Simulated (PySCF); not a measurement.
# CCl₃F: NMR shieldings, part 2 of 2

PySCF 2.14.0. Atoms count from 0.

### 5 NMR shieldings: PBE/x2c-SVPall-2c in water, spin-free

What the job is given:

```
{"job": {"xc": "PBE", "basis": "x2c-SVPall-2c", "rel": "sf", "solvent": "water", "kind": "hnmr"}, "charge": 0, "multiplicity": 1}
F      0.060305    -0.141039     1.396058
C      0.004642    -0.006315     0.066724
Cl    -0.457934     1.660563    -0.312646
Cl     1.602752    -0.370613    -0.603874
Cl    -1.201142    -1.139743    -0.563447
```

With the program's defaults for keys left out, this is: PBE/x2c-SVPall-2c GIAO NMR shielding, spin-free X2C, Gaussian nuclei, IEF-PCM water.

Standard output:

```text
spin-free SCF
coarse grid: 7048 points
cycle   1  E = -1521.2907877687  dE =  6.726e-01  |g| = 7.572e-01  |ddm| = 2.494e+00
cycle   2  E = -1520.7513746162  dE =  5.394e-01  |g| = 1.822e+00  |ddm| = 1.909e+00
cycle   3  E = -1521.4107989998  dE = -6.594e-01  |g| = 7.589e-02  |ddm| = 1.364e+00
cycle   4  E = -1521.4114017392  dE = -6.027e-04  |g| = 4.417e-02  |ddm| = 1.085e-01
cycle   5  E = -1521.4117770414  dE = -3.753e-04  |g| = 2.076e-02  |ddm| = 5.270e-02
cycle   6  E = -1521.4118531237  dE = -7.608e-05  |g| = 1.237e-03  |ddm| = 1.791e-02
cycle   7  E = -1521.4118534692  dE = -3.455e-07  |g| = 2.997e-04  |ddm| = 1.485e-03
final grid: 58056 points
cycle   8  E = -1521.6286073378  dE = -1.282e-05  |g| = 8.102e-03  |ddm| = 1.578e-02
cycle   9  E = -1521.6285655581  dE =  4.178e-05  |g| = 1.681e-02  |ddm| = 1.791e-02
cycle  10  E = -1521.6286199848  dE = -5.443e-05  |g| = 1.203e-03  |ddm| = 1.220e-02
cycle  11  E = -1521.6286201981  dE = -2.132e-07  |g| = 4.553e-04  |ddm| = 1.585e-03
cycle  12  E = -1521.6286202435  dE = -4.548e-08  |g| = 4.264e-05  |ddm| = 4.331e-04
cycle  13  E = -1521.6286202439  dE = -3.406e-10  |g| = 7.721e-06  |ddm| = 4.290e-05
converged SCF energy = -1521.6286202439
check of the scalar solution
cycle   1  E = -1521.6286202439  dE = -1.522e+03  |FDS-SDF| = 7.721e-06
cycle   2  E = -1521.6286202439  dE =  7.276e-12  |FDS-SDF| = 8.795e-06
converged, E = -1521.6286202439

Field gradients (au) and densities at the nuclei (bohr^-3)
atom        Vxx        Vyy        Vzz        centre      nuclear mean
  0 F     -1.4054    -1.4063     2.8117        417.041        417.040
  1 C     -0.0544    -0.0546     0.1089        114.293        114.293
  2 Cl    -2.1627    -2.2494     4.4121       3056.416       3056.375
  3 Cl    -2.1631    -2.2492     4.4123       3056.416       3056.375
  4 Cl    -2.1630    -2.2485     4.4116       3056.416       3056.375

Core orbital energies (eV)
atom   shell        mean    spread
  2 Cl 1s        -2747.097   0.000
  2 Cl 2s         -251.583   0.000
  2 Cl 3s          -21.272   0.000
  2 Cl 2p         -190.641   0.366
  3 Cl 1s        -2747.095   0.000
  3 Cl 2s         -251.581   0.000
  3 Cl 3s          -21.271   0.000
  3 Cl 2p         -190.639   0.366
  4 Cl 1s        -2747.095   0.000
  4 Cl 2s         -251.581   0.000
  4 Cl 3s          -21.271   0.000
  4 Cl 2p         -190.639   0.366

Shielding tensors (ppm)
atom      isotropic    diamagn.    paramagn.     s11        s22        s33       span
  0 F       178.58      467.67     -289.09     171.37     171.42     192.96      21.59
  1 C        37.65      238.47     -200.82      37.18      37.24      38.54       1.36
  2 Cl      374.85     1145.71     -770.86      77.97     126.74     919.85     841.88
  3 Cl      374.63     1145.71     -771.08      77.64     126.37     919.89     842.25
  4 Cl      374.81     1145.72     -770.91      78.08     126.55     919.80     841.73
```

Wall time 3.6 s (1 thread of Intel Xeon 6975P-C, shared host); peak memory 0.53 GiB.

### 6 NMR shieldings: PBE/x2c-SVPall-2c in dichloromethane, spin–orbit

What the job is given:

```
{"job": {"xc": "PBE", "basis": "x2c-SVPall-2c", "rel": "so", "solvent": "dichloromethane", "kind": "hnmr"}, "charge": 0, "multiplicity": 1}
F      0.060305    -0.141039     1.396058
C      0.004642    -0.006315     0.066724
Cl    -0.457934     1.660563    -0.312646
Cl     1.602752    -0.370613    -0.603874
Cl    -1.201142    -1.139743    -0.563447
```

Method: PBE/x2c-SVPall-2c GIAO NMR shielding, X2C with spin-orbit coupling, screened-nuclear two-electron part, Gaussian nuclei, IEF-PCM dichloromethane.

Standard output:

```text
spin-free SCF
coarse grid: 7048 points
cycle   1  E = -1521.2903630666  dE =  6.729e-01  |g| = 7.587e-01  |ddm| = 2.494e+00
cycle   2  E = -1520.7433495706  dE =  5.470e-01  |g| = 1.833e+00  |ddm| = 1.919e+00
cycle   3  E = -1521.4105758908  dE = -6.672e-01  |g| = 7.810e-02  |ddm| = 1.375e+00
cycle   4  E = -1521.4111823477  dE = -6.065e-04  |g| = 4.713e-02  |ddm| = 1.118e-01
cycle   5  E = -1521.4116099461  dE = -4.276e-04  |g| = 2.199e-02  |ddm| = 5.654e-02
cycle   6  E = -1521.4116952023  dE = -8.526e-05  |g| = 1.277e-03  |ddm| = 1.897e-02
cycle   7  E = -1521.4116955713  dE = -3.690e-07  |g| = 3.113e-04  |ddm| = 1.563e-03
final grid: 58056 points
cycle   8  E = -1521.6284492972  dE = -1.276e-05  |g| = 8.125e-03  |ddm| = 1.578e-02
cycle   9  E = -1521.6284068516  dE =  4.245e-05  |g| = 1.693e-02  |ddm| = 1.800e-02
cycle  10  E = -1521.6284619973  dE = -5.515e-05  |g| = 1.217e-03  |ddm| = 1.230e-02
cycle  11  E = -1521.6284622152  dE = -2.179e-07  |g| = 4.738e-04  |ddm| = 1.618e-03
cycle  12  E = -1521.6284622645  dE = -4.938e-08  |g| = 4.144e-05  |ddm| = 4.497e-04
cycle  13  E = -1521.6284622649  dE = -3.156e-10  |g| = 7.680e-06  |ddm| = 4.161e-05
converged SCF energy = -1521.6284622649
two-component SCF
cycle   1  E = -1521.6270283012  dE = -1.522e+03  |FDS-SDF| = 2.142e-01
cycle   2  E = -1521.6287828791  dE = -1.755e-03  |FDS-SDF| = 1.860e-04
cycle   3  E = -1521.6287828648  dE =  1.430e-08  |FDS-SDF| = 2.836e-04
cycle   4  E = -1521.6287828820  dE = -1.725e-08  |FDS-SDF| = 7.290e-05
converged, E = -1521.6287828820

Field gradients (au) and densities at the nuclei (bohr^-3)
atom        Vxx        Vyy        Vzz        centre      nuclear mean
  0 F     -1.4054    -1.4064     2.8118        417.043        417.041
  1 C     -0.0542    -0.0544     0.1086        114.293        114.293
  2 Cl    -2.1625    -2.2495     4.4120       3056.410       3056.369
  3 Cl    -2.1628    -2.2492     4.4120       3056.410       3056.369
  4 Cl    -2.1628    -2.2485     4.4113       3056.410       3056.369

Core orbital energies (eV)
atom   shell        mean    spread
  2 Cl 1s        -2747.099   0.000
  2 Cl 2s         -251.585   0.000
  2 Cl 3s          -21.274   0.000
  2 Cl 2p1/2      -191.744   0.000
  2 Cl 2p3/2      -190.092   0.224
  3 Cl 1s        -2747.098   0.000
  3 Cl 2s         -251.583   0.000
  3 Cl 3s          -21.272   0.000
  3 Cl 2p1/2      -191.743   0.000
  3 Cl 2p3/2      -190.091   0.224
  4 Cl 1s        -2747.097   0.000
  4 Cl 2s         -251.583   0.000
  4 Cl 3s          -21.273   0.000
  4 Cl 2p1/2      -191.743   0.000
  4 Cl 2p3/2      -190.091   0.224

Shielding tensors (ppm)
atom      isotropic    diamagn.    paramagn.     s11        s22        s33       span
  0 F       180.40      465.92     -285.51     175.05     175.10     191.06      16.01
  1 C        65.58      238.07     -172.49      59.19      59.24      78.31      19.12
  2 Cl      365.39     1127.39     -762.00      76.23     124.84     895.10     818.87
  3 Cl      365.19     1127.39     -762.19      75.94     124.50     895.14     819.21
  4 Cl      365.36     1127.39     -762.03      76.37     124.67     895.06     818.69
```

Run time: 8.1 s. Hardware: 1 thread of Intel Xeon 6975P-C, shared host; peak memory 0.53 GiB.

In short:

```
                       quantity       value
energy from spin-orbit coupling  -0.0003 Eh
```

### 7 NMR shieldings: PBE/x2c-SVPall-2c in dichloromethane, spin-free

What the job is given:

```
{"job": {"xc": "PBE", "basis": "x2c-SVPall-2c", "rel": "sf", "solvent": "dichloromethane", "kind": "hnmr"}, "charge": 0, "multiplicity": 1}
F      0.060305    -0.141039     1.396058
C      0.004642    -0.006315     0.066724
Cl    -0.457934     1.660563    -0.312646
Cl     1.602752    -0.370613    -0.603874
Cl    -1.201142    -1.139743    -0.563447
```

Level: PBE/x2c-SVPall-2c GIAO NMR shielding, spin-free X2C, Gaussian nuclei, IEF-PCM dichloromethane.

Standard output:

```text
spin-free SCF
coarse grid: 7048 points
cycle   1  E = -1521.2903630666  dE =  6.729e-01  |g| = 7.587e-01  |ddm| = 2.494e+00
cycle   2  E = -1520.7433495706  dE =  5.470e-01  |g| = 1.833e+00  |ddm| = 1.919e+00
cycle   3  E = -1521.4105758908  dE = -6.672e-01  |g| = 7.810e-02  |ddm| = 1.375e+00
cycle   4  E = -1521.4111823477  dE = -6.065e-04  |g| = 4.713e-02  |ddm| = 1.118e-01
cycle   5  E = -1521.4116099461  dE = -4.276e-04  |g| = 2.199e-02  |ddm| = 5.654e-02
cycle   6  E = -1521.4116952023  dE = -8.526e-05  |g| = 1.277e-03  |ddm| = 1.897e-02
cycle   7  E = -1521.4116955713  dE = -3.690e-07  |g| = 3.113e-04  |ddm| = 1.563e-03
final grid: 58056 points
cycle   8  E = -1521.6284492972  dE = -1.276e-05  |g| = 8.125e-03  |ddm| = 1.578e-02
cycle   9  E = -1521.6284068516  dE =  4.245e-05  |g| = 1.693e-02  |ddm| = 1.800e-02
cycle  10  E = -1521.6284619973  dE = -5.515e-05  |g| = 1.217e-03  |ddm| = 1.230e-02
cycle  11  E = -1521.6284622152  dE = -2.179e-07  |g| = 4.738e-04  |ddm| = 1.618e-03
cycle  12  E = -1521.6284622645  dE = -4.938e-08  |g| = 4.144e-05  |ddm| = 4.497e-04
cycle  13  E = -1521.6284622649  dE = -3.156e-10  |g| = 7.680e-06  |ddm| = 4.161e-05
converged SCF energy = -1521.6284622649
check of the scalar solution
cycle   1  E = -1521.6284622649  dE = -1.522e+03  |FDS-SDF| = 7.680e-06
cycle   2  E = -1521.6284622648  dE =  5.912e-12  |FDS-SDF| = 8.719e-06
converged, E = -1521.6284622648

Field gradients (au) and densities at the nuclei (bohr^-3)
atom        Vxx        Vyy        Vzz        centre      nuclear mean
  0 F     -1.4054    -1.4064     2.8119        417.043        417.041
  1 C     -0.0542    -0.0544     0.1085        114.293        114.293
  2 Cl    -2.1627    -2.2498     4.4125       3056.415       3056.374
  3 Cl    -2.1631    -2.2495     4.4126       3056.415       3056.374
  4 Cl    -2.1630    -2.2488     4.4119       3056.415       3056.374

Core orbital energies (eV)
atom   shell        mean    spread
  2 Cl 1s        -2747.098   0.000
  2 Cl 2s         -251.584   0.000
  2 Cl 3s          -21.274   0.000
  2 Cl 2p         -190.642   0.367
  3 Cl 1s        -2747.096   0.000
  3 Cl 2s         -251.583   0.000
  3 Cl 3s          -21.273   0.000
  3 Cl 2p         -190.641   0.366
  4 Cl 1s        -2747.096   0.000
  4 Cl 2s         -251.583   0.000
  4 Cl 3s          -21.273   0.000
  4 Cl 2p         -190.640   0.367

Shielding tensors (ppm)
atom      isotropic    diamagn.    paramagn.     s11        s22        s33       span
  0 F       178.24      467.66     -289.42     171.04     171.09     192.61      21.57
  1 C        37.63      238.47     -200.84      37.17      37.22      38.51       1.34
  2 Cl      374.51     1145.72     -771.21      77.49     126.54     919.50     842.01
  3 Cl      374.31     1145.72     -771.41      77.19     126.19     919.54     842.35
  4 Cl      374.49     1145.72     -771.24      77.63     126.37     919.46     841.82
```

Run time: 3.6 s. Hardware: 1 thread of Intel Xeon 6975P-C, shared host; peak memory 0.53 GiB.

### 8 Shieldings side by side

```
                                                     run    C1    Cl2    Cl4    Cl3     F0   time
                   step 2, PBE/x2c-SVPall-2c, spin–orbit  65.6  363.9  363.9  363.7  178.6    8 s
                    step 3, PBE/x2c-SVPall-2c, spin-free  37.5  373.0  373.0  372.8  176.4  3.5 s
          step 4, PBE/x2c-SVPall-2c in water, spin–orbit  65.6  365.7  365.7  365.5  180.7    8 s
           step 5, PBE/x2c-SVPall-2c in water, spin-free  37.7  374.9  374.8  374.6  178.6  3.6 s
step 6, PBE/x2c-SVPall-2c in dichloromethane, spin–orbit  65.6  365.4  365.4  365.2  180.4  8.1 s
 step 7, PBE/x2c-SVPall-2c in dichloromethane, spin-free  37.6  374.5  374.5  374.3  178.2  3.6 s
```

### 9 Summary of results

What follows sums up all 2 parts.

| quantity | value |
| --- | --- |
| energy from spin-orbit coupling (step 2, PBE/x2c-SVPall-2c, spin–orbit) | -0.0003 Eh |
| shieldings (step 2, PBE/x2c-SVPall-2c, spin–orbit) | F0 178.6, C1 65.6, Cl2 363.9, Cl3 363.7, Cl4 363.9 ppm |
| shieldings (step 3, PBE/x2c-SVPall-2c, spin-free) | F0 176.4, C1 37.5, Cl2 373.0, Cl3 372.8, Cl4 373.0 ppm |
| energy from spin-orbit coupling (step 4, PBE/x2c-SVPall-2c in water, spin–orbit) | -0.0003 Eh |
| shieldings (step 4, PBE/x2c-SVPall-2c in water, spin–orbit) | F0 180.7, C1 65.6, Cl2 365.7, Cl3 365.5, Cl4 365.7 ppm |
| shieldings (step 5, PBE/x2c-SVPall-2c in water, spin-free) | F0 178.6, C1 37.7, Cl2 374.9, Cl3 374.6, Cl4 374.8 ppm |
| energy from spin-orbit coupling (step 6, PBE/x2c-SVPall-2c in dichloromethane, spin–orbit) | -0.0003 Eh |
| shieldings (step 6, PBE/x2c-SVPall-2c in dichloromethane, spin–orbit) | F0 180.4, C1 65.6, Cl2 365.4, Cl3 365.2, Cl4 365.4 ppm |
| shieldings (step 7, PBE/x2c-SVPall-2c in dichloromethane, spin-free) | F0 178.2, C1 37.6, Cl2 374.5, Cl3 374.3, Cl4 374.5 ppm |

In words: C1 moves most between the runs, by 28 ppm; the labels say what changes from run to run.
